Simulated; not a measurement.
Two isomers of C5H8: A = `CC=C=CC`, B = `C#CCCC`.

Computed with an electronic-structure code on PBE0-D4/def2-TZVP structures; ΔE is electronic, products minus reactants. CBS: MP2 limit from def2 TZ/QZ plus the TZ coupled-cluster correction, frozen cores. Functionals use def2-TZVPP. Each species was taken in one conformer, which may not be the lowest.

A:

```xyz
13

C     0.856    2.177   -0.218
C    -0.379    1.331   -0.259
C    -0.473    0.125    0.225
C    -0.558   -1.082    0.706
C    -0.265   -2.334   -0.064
H     1.174    2.451   -1.228
H     1.676    1.653    0.272
H     0.670    3.110    0.324
H    -1.261    1.765   -0.729
H    -0.869   -1.201    1.743
H     0.034   -2.105   -1.087
H    -1.144   -2.984   -0.097
H     0.538   -2.904    0.412
```

B:

```xyz
13

C     1.864    2.375    0.034
C     1.374    1.288   -0.109
C     0.753   -0.015   -0.269
C    -0.693   -0.057    0.227
C    -1.316   -1.429    0.048
H     2.304    3.336    0.158
H     1.347   -0.763    0.268
H     0.787   -0.301   -1.327
H    -1.273    0.697   -0.313
H    -0.714    0.235    1.281
H    -2.347   -1.446    0.405
H    -1.324   -1.726   -1.005
H    -0.760   -2.192    0.601
```

(1) Which is lower in electronic energy at CCSD(T)/CBS, and by how much? (An estimate is asked.)

(2) Give E(B) − E(A) in kcal/mol with BLYP-D4, CCSD/def2-TZVPP, B2PLYP, CCSD(T)/def2-SVP, r2SCAN-D4, LDA (SPW92), CCSD(T)/def2-TZVPP. (Estimate.)

(3) Does the order hold for the free energy at 298.15 K (harmonic terms from PBE0-D4)? (An estimate is asked.)

Largest T1 diagnostic: 0.011.

Answers

(1) Computed: A, by 1.9 kcal/mol.

(2) The program gave: BLYP-D4 7.7, CCSD/def2-TZVPP 1.7, B2PLYP 3.6, CCSD(T)/def2-SVP 2.9, r2SCAN-D4 6.8, LDA (SPW92) 8.3, CCSD(T)/def2-TZVPP 2.2. None reverses the order clearly.

(3) Computed: Yes: G(B) − G(A) = +2.2 kcal/mol, for one conformer each.

From PBE to PBE0 (25 % exact exchange), in def2-TZVPP and without D4, E(B) − E(A) moves by −1.7 kcal/mol. Leaving LDA and LC-ωPBE aside and taking each functional with its dispersion term where it has one, the values, not all of them listed here, spread over 5.4 kcal/mol, from PBE-QIDH to PBE-D4.

Wall-clock times of runs on species here (13 atoms): BLYP-D4/def2-TZVPP single point (2 runs), 1.8 to 2.2 s each; PBE-D4/def2-TZVPP single point (2 runs), 2 to 2.6 s each; PBE0-D4/def2-TZVPP single point (2 runs), 2.2 to 2.7 s each; CCSD(T)/def2-SVP single point (2 runs), 5 to 6 s each; PBE0-D4/def2-TZVP relaxation (2 runs), 19 to 23 s each; CCSD(T)/def2-TZVPP single point (2 runs), 2.5 to 2.9 min each. They ran on 4 threads of Arm Neoverse V1 or Arm Neoverse V2. The hosts were shared, and the program was a development build.
